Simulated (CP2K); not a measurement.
**AlB2H5 (SMILES B[BH][AlH2]): a first try and a second**

Wanted: energy and forces of AlB2H5, IPEA1-xTB.

Program for the calculation: CP2K 2026.2.

## (1) The molecule

The species is AlB2H5 (8 atoms), meant as a singlet with charge 0. SMILES: `B[BH][AlH2]`. Geometry: a GFN2-xTB relaxation, a rough one for these elements and not checked as a minimum. This is one conformer, not always the lowest.

Bond lengths: B1–B2 1.585 Å, B2–Al3 2.100 Å, B1–H4 1.177 Å, B1–H5 1.178 Å, B2–H6 1.181 Å, Al3–H7 1.566 Å, Al3–H8 1.569 Å. Angles: B1–B2–Al3 119.2°, B1–B2–H6 129.0°, Al3–B2–H6 111.8°, B2–B1–H4 123.8°, B2–B1–H5 122.7°, B2–Al3–H7 127.1°, B2–Al3–H8 124.9°, H4–B1–H5 113.3°, H7–Al3–H8 108.0°.

## (2) First attempt

Input file molecule.xyz:

```xyz
8

B     -1.158300     0.715390    -0.884810
B      0.263430     0.731730    -0.185440
Al     0.907520    -0.968210     0.865920
H     -1.347340     0.316540    -1.976350
H     -2.147610     1.019840    -0.323300
H      1.068340     1.595020    -0.157340
H      0.032870    -2.184500     1.322410
H      2.381090    -1.225800     1.338920
```

Input file mol.inp:

```
&GLOBAL
 PROJECT_NAME mol
 RUN_TYPE ENERGY_FORCE
 PRINT_LEVEL MEDIUM
&END GLOBAL

&FORCE_EVAL
 METHOD Quickstep
 &DFT
  &QS
   METHOD XTB
   EPS_DEFAULT 1.0E-10
   &XTB
    GFN_TYPE TBLITE
    &TBLITE
     METHOD IPEA1
    &END TBLITE
    CHECK_ATOMIC_CHARGES F
   &END XTB
  &END QS
  &POISSON
   PERIODIC NONE
   POISSON_SOLVER ANALYTIC
  &END POISSON
  &SCF
   SCF_GUESS ATOMIC
   EPS_SCF 1.0E-07
   MAX_SCF 150
   ADDED_MOS 2
   &DIAGONALIZATION
    ALGORITHM STANDARD
   &END DIAGONALIZATION
   &MIXING
    METHOD DIRECT_P_MIXING
    ALPHA 0.4
   &END MIXING
   &SMEAR ON
    METHOD FERMI_DIRAC
    ELECTRONIC_TEMPERATURE [K] 300
   &END SMEAR
  &END SCF
  &PRINT
   &MOMENTS
    PERIODIC F
    REFERENCE COM
    MAX_MOMENT 1
   &END MOMENTS
   &MO ON
    ENERGIES T
    OCCUPATION_NUMBERS T
    NDIGITS 6
    &EACH
     QS_SCF 0
    &END EACH
    ADD_LAST NUMERIC
   &END MO
   &HIRSHFELD OFF
   &END HIRSHFELD
  &END PRINT
 &END DFT
 &SUBSYS
  &TOPOLOGY
   COORD_FILE_NAME molecule.xyz
   COORD_FILE_FORMAT XYZ
   &CENTER_COORDINATES
   &END CENTER_COORDINATES
  &END TOPOLOGY
 &END SUBSYS
 &PRINT
  &FORCES ON
  &END FORCES
 &END PRINT
&END FORCE_EVAL
```

Command:

```
$ OMP_NUM_THREADS=1 cp2k.psmp -i mol.inp -o mol.out
```

Standard output:

```text
CP2K| version string:                                       CP2K version 2026.2
 CP2K| Input file name                                                   mol.inp

 GLOBAL| Basis set file name                                           BASIS_SET
 GLOBAL| Potential file name                                           POTENTIAL
 GLOBAL| Coordinate file name                                       molecule.xyz
 GLOBAL| Method name                                                        CP2K
 GLOBAL| Project name                                                        mol
 GLOBAL| Run type                                                   ENERGY_FORCE
 GLOBAL| FFT library                                                       FFTW3
 GLOBAL| Diagonalization library                                       ScaLAPACK
 GLOBAL| Global print level                                               MEDIUM
 GLOBAL| Total number of message passing processes                             1
 GLOBAL| Number of threads for this process                                    1
 GLOBAL| CPU model name                                                  UNKNOWN

 *** WARNING in cell_methods.F:422 :: None of the keywords CELL_FILE_NAME, ***
 *** ABC, or A, B, C are specified in CELL section. CP2K will now attempt  ***
 *** to read TOPOLOGY/COORD_FILE_NAME if its format can be parsed for cell ***
 *** information.                                                          ***

 *******************************************************************************
 *   ___                                                                       *
 *  /   \                                                                      *
 * [ABORT]   The keyword CELL_FILE_FORMAT requested cell information from XYZ  *
 *  \___/      file, but it is not available from the file <molecule.xyz> as   *
 *    |                          CELL_FILE_NAME specified!                     *
 *  O/|                                                                        *
 * /| |                                                                        *
 * / \                                                      cell_methods.F:909 *
 *******************************************************************************

 ===== Routine Calling Stack =====

            3 read_cell_xyz
            2 topology_control
            1 CP2K

Program received signal SIGABRT: Process abort signal.

Backtrace for this error:
#0  0x47a35620f957 in ???
#1  0x47a376ac4cac in __pthread_kill_implementation
#2  0x47a376a6bfb7 in raise
#3  0x47a376a55d37 in abort
#4  0x47a3568e2d83 in ???
#5  0x47a3568e4297 in ???
#6  0x47a356ede30f in ???
#7  0x47a356ee05f7 in ???
#8  0x47a3579f49af in ???
#9  0x47a356fb0363 in ???
#10  0x47a3565f8353 in ???
#11  0x47a3564b3803 in ???
#12  0x47a3562b546f in ???
#13  0x47a356b96783 in ???
#14  0x47a356b99d0b in ???
#15  0x47a3562b0db3 in ???
#16  0x47a3562aef13 in ???
#17  0x47a376a56573 in __libc_start_call_main
#18  0x47a376a56657 in __libc_start_main_impl
#19  0x47a3562af06f in ???
#20  0xffffffffffffffff in ???
```

Wall time 0.22 s (1 thread of Arm Neoverse V1, shared host).

## (3) What went wrong

The job broke off with an error.

The telling line is `\___/      file, but it is not available from the file <molecule.xyz> as`. What is wrong: the input gives no cell.

## (4) Second attempt

molecule.xyz is that of step 2.

Input file run.inp:

```
&FORCE_EVAL
  METHOD Quickstep
  &DFT
    CHARGE 0
    MULTIPLICITY 1
    &QS
      METHOD XTB
      EPS_DEFAULT 1.0E-10
      &XTB
        GFN_TYPE TBLITE
        &TBLITE
          METHOD IPEA1
        &END TBLITE
        CHECK_ATOMIC_CHARGES F
      &END XTB
    &END QS
    # no periodic images
    &POISSON
      PERIODIC NONE
      POISSON_SOLVER ANALYTIC
    &END POISSON
    # SCF settings
    &SCF
      SCF_GUESS ATOMIC
      EPS_SCF 1.0E-07
      MAX_SCF 150
      ADDED_MOS 2
      &DIAGONALIZATION
        ALGORITHM STANDARD
      &END DIAGONALIZATION
      &MIXING
        METHOD DIRECT_P_MIXING
        ALPHA 0.4
      &END MIXING
      &SMEAR ON
        METHOD FERMI_DIRAC
        ELECTRONIC_TEMPERATURE [K] 300
      &END SMEAR
    &END SCF
    # extra output
    &PRINT
      &MOMENTS
        PERIODIC F
        REFERENCE COM
        MAX_MOMENT 1
      &END MOMENTS
      &MO ON
        ENERGIES T
        OCCUPATION_NUMBERS T
        NDIGITS 6
        &EACH
          QS_SCF 0
        &END EACH
        ADD_LAST NUMERIC
      &END MO
      &HIRSHFELD OFF
      &END HIRSHFELD
    &END PRINT
  &END DFT
  &SUBSYS
    # box in angstrom
    &CELL
      ABC [angstrom] 20.5 19.8 19.3
      PERIODIC NONE
    &END CELL
    &TOPOLOGY
      COORD_FILE_NAME molecule.xyz
      COORD_FILE_FORMAT XYZ
      &CENTER_COORDINATES
      &END CENTER_COORDINATES
    &END TOPOLOGY
  &END SUBSYS
  &PRINT
    &FORCES ON
    &END FORCES
  &END PRINT
&END FORCE_EVAL
&GLOBAL
  PROJECT_NAME run
  RUN_TYPE ENERGY_FORCE
  PRINT_LEVEL MEDIUM
&END GLOBAL
```

Command:

```
$ OMP_NUM_THREADS=1 cp2k.psmp run.inp > run.out
```

Standard output:

```text
CP2K| version string:                                       CP2K version 2026.2
[...]
 GLOBAL| Method name                                                        CP2K
[...]
 GLOBAL| Run type                                                   ENERGY_FORCE
[...]
                             - Atoms:                                          8
[...]
                             - Spherical basis functions:                     29
[...]
 Number of electrons:                                                         14
[...]
  *** SCF run converged in    11 steps ***
[...]
  Fermi energy:                                                -0.36030502689729
[...]
 TB_DIPOLE| Moment [Debye]          0.58850047       0.01544999       0.27493251
 TB_DIPOLE| Derivative [a.u.]       0.00000000       0.00000000       0.00000000
[...]
 ENERGY| Total FORCE_EVAL ( QS ) energy [hartree]             -7.184988724710630
 FORCES| Atomic forces [hartree/bohr]
 FORCES|   Atom     x               y               z               |f|
 FORCES|      1 -6.56289392E-03  4.16280862E-03 -6.14872259E-03   9.90996174E-03
 FORCES|      2  1.45214870E-02 -2.45304251E-03  7.63401676E-03   1.65882252E-02
 FORCES|      3  5.31177643E-03 -1.95109957E-02  1.16129168E-02   2.33185282E-02
 FORCES|      4 -4.64182810E-03 -5.77214854E-03 -1.09253422E-02   1.31995216E-02
 FORCES|      5 -1.24117489E-02  1.05016504E-03  4.89469769E-03   1.33832889E-02
 FORCES|      6  8.70383268E-03  1.01074919E-02  9.88859605E-04   1.33751987E-02
 FORCES|      7  3.33331258E-03  8.23129843E-03 -3.03793535E-03   9.38585626E-03
 FORCES|      8 -8.25393781E-03  4.18442279E-03 -5.01849069E-03   1.05272091E-02
 FORCES| Sum     2.39391840E-16 -3.03576608E-17 -1.50053581E-16
 FORCES| Total atomic force                                       2.84158613E-16
[...]
```

It took 0.3 s on 1 thread of Arm Neoverse V1, shared host.

## (5) Summary of results

Level: IPEA1-xTB.

| quantity | value |
| --- | --- |
| total energy | -7.18499 Eh |
| dipole moment (from atomic charges alone) | 0.65 D |
| HOMO energy | -12.15 eV |
| LUMO energy | -8.89 eV |
| HOMO–LUMO gap | 3.26 eV |
| largest force on an atom | 1.199 eV/Å |

What this shows: Mulliken charges run from -0.12 on B1 to +0.34 on Al3. The largest force is 1.20 eV/Å: the shape isn't a stationary point for this species at this level.
